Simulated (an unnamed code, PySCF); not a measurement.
Complex: H2O (SMILES O) (first 3 atoms) with CH4O (SMILES CO); geometry from B3LYP-D3(BJ)/def2-TZVP, rigid monomers moved along the line of their centres of mass till H3···O5 is 2.18 Å.
(charge 0, multiplicity 1):
```tsv
atom	x (Å)	y (Å)	z (Å)
O	-0.1137	0.0485	-0.3098
H	0.6602	-0.1621	-0.8404
H	0.0978	-0.2565	0.5888
C	0.2521	0.7651	3.3313
O	0.3851	-0.5242	2.7284
H	-0.7354	1.1963	3.1480
H	1.0007	1.4037	2.8674
H	0.4400	0.7214	4.4075
H	-0.2809	-1.1137	3.0970
```

Counterpoise-corrected where a basis set is named; no monomer relaxation.

Frozen-core correlation. CBS: X⁻³ extrapolation of the correlation energy, Hartree–Fock from the larger set.

The values were computed with the unnamed code; PySCF for the dispersion terms. Values without a source in brackets are computed.

Problem. Estimate the interaction energy that r2SCAN-D4/def2-TZVPPD returns for this input.

Solution. -22 kJ/mol
